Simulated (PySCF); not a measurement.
Species: C6H8.
Atom-mapped SMILES: `[CH:1]#[C:2]/[CH:3]=[CH:4]\[CH2:5][CH3:6]` (hydrogens: H7 on C1; H8 on C3; H9 on C4; H10, H11 on C5; H12, H13, H14 on C6)

Cartesian coordinates in Å at the GFN2-xTB level; atoms count from 1:
```xyz
14
C6H8 angstrom
C      2.924   -0.762   -0.215
C      2.110    0.104   -0.040
C      1.185    1.147    0.179
C     -0.124    1.047   -0.044
C     -0.817   -0.179   -0.540
C     -1.896   -0.633    0.442
H      3.629   -1.523   -0.369
H      1.617    2.070    0.547
H     -0.762    1.899    0.152
H     -1.286    0.043   -1.504
H     -0.089   -0.978   -0.691
H     -1.452   -0.870    1.407
H     -2.404   -1.519    0.068
H     -2.636    0.152    0.588
```

The closed-shell SCF was solved with PySCF and density fitting under several settings on one GFN2-xTB geometry (grid level 2 and gas phase unless stated).

| settings | basis functions | SCF cycles | E (Eh) | HOMO (eV) | LUMO (eV) | dipole (D) |
| --- | --- | --- | --- | --- | --- | --- |
| PBE0/pcSseg-1 | 142 | 14 | -233.0446 | -6.88 | -0.68 | 0.86 |
| PBE0/def2-SVPD | 184 | 14 | -232.9143 | -6.88 | -0.73 | 0.86 |

Problem. Estimate the row for these settings: wB97X-D/Sadlej pVTZ, IEF-PCM chloroform.

Solution. 
```tsv
settings	basis functions	SCF cycles	E (Eh)	HOMO (eV)	LUMO (eV)	dipole (D)
wB97X-D/Sadlej pVTZ, IEF-PCM chloroform	216	13	-233.3170	-8.62	0.95	1.19
```

Problem. Over all rows, what range does the HOMO–LUMO gap span?

Solution. From 6.15 eV (PBE0/def2-SVPD) to 9.57 eV (wB97X-D/Sadlej pVTZ, IEF-PCM chloroform). The functional of the narrowest has 25 % exact exchange, that of the widest range-separated exact exchange.

Problem. Compare two rows with the functional PBE0: PBE0/pcSseg-1 and PBE0/def2-SVPD. Which energy is lower, and by how much?

Solution. PBE0/pcSseg-1 (142 functions) lies 0.1303 Eh or 82 kcal/mol below PBE0/def2-SVPD (184 functions). The smaller set gives the lower energy; the two sets aren't nested, so the variational bound doesn't order them by size.

wB97X-D ran without the empirical dispersion term, which would shift the total energy alone. Cycle counts include a coarse-grid stage where the run had one. The structure is a single GFN2-xTB conformer; no vibrational corrections.

Wall times with 14 atoms in the input: PBE0/pcSseg-1 NMR shielding, 21 s; TDDFT PBE0/def2-SVPD, 25 s; wB97X-D/Sadlej pVTZ NMR shielding, 44 s. They ran on one thread of Intel Xeon at 2.6 GHz. Each time covers all that its run computed. The hosts were shared with other jobs.
